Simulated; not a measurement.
Ligand exchange: C4H10 + NH3 → C4H11N + H2

Species: C4H10 `CC(C)C`, singlet; NH3 (ammonia) `N`, singlet; C4H11N `CC(C)CN`, singlet; H2 (hydrogen), singlet. The partners trade H for NH2: C–H and H–NH2 bonds give way to C–NH2 and H–H.

Shapes, held fixed at every level: PBE0-D4/def2-TZVP. Flexible molecules stand in one conformer, not always the lowest. Programs: an electronic-structure code. The zero-point and thermal change to 298 K, harmonic and unscaled (PBE0-D4/def2-TZVP), is -15.1 kJ/mol.

(1) Estimate ΔH(298 K) of this reaction.

Answers

(1) The highest level, CCSD(T)/CBS estimate, gives ΔH(298 K) = +81.0 kJ/mol; the levels span +72.6 to +85.1. The column of differences is taken from that level and isn't an error. No measured value is set beside it here. The CBS estimate extrapolates MP2 from def2-TZVPP and def2-QZVPP and adds CCSD(T) − MP2 in the triple-zeta set, cores frozen; for H2 it overshoots the exact energy by about 1 mEh. Core time is wall time times threads, on shared x86 and Arm servers, and rough.

```csv
level,kind,ΔH(298 K) (kJ/mol),less CCSD(T)/CBS estimate,core time (sum over the molecules)
B3LYP-D4/def2-TZVPP,global hybrid,+80.0,-1.0,37 s
r2SCAN0-D4/def2-TZVPP,global hybrid,+81.6,+0.6,35 s
B2PLYP/def2-TZVPP,double hybrid,+85.1,+4.1,42 s
CCSD(T)/def2-SVP,coupled cluster or CI,+72.6,-8.4,51 s
CCSD/def2-SVP,coupled cluster or CI,+76.2,-4.8,–
CCSD(T)/def2-TZVPP,coupled cluster or CI,+80.3,-0.7,66 min
CCSD/def2-TZVPP,coupled cluster or CI,+84.3,+3.3,–
CCSD(T)/CBS estimate,coupled cluster or CI,+81.0,0.0,70 min
```

Run times: 24 of the runs behind this (inputs of 2 to 16 atoms) needed 0.1 s to 16 min of wall time each (median 2.1 s), on 2 to 4 threads of AMD EPYC 7R13 or Intel Xeon 6975P-C (where recorded). For example: CCSD(T)/def2-SVP single point (4 runs), 0.1 to 11 s each; PBE0-D4/def2-TZVP vibrational analysis (4 runs), 0.15 s to 4.1 min each. This isn't a like-for-like benchmark. Some hosts were shared, so the times are rough. The program was a development build.
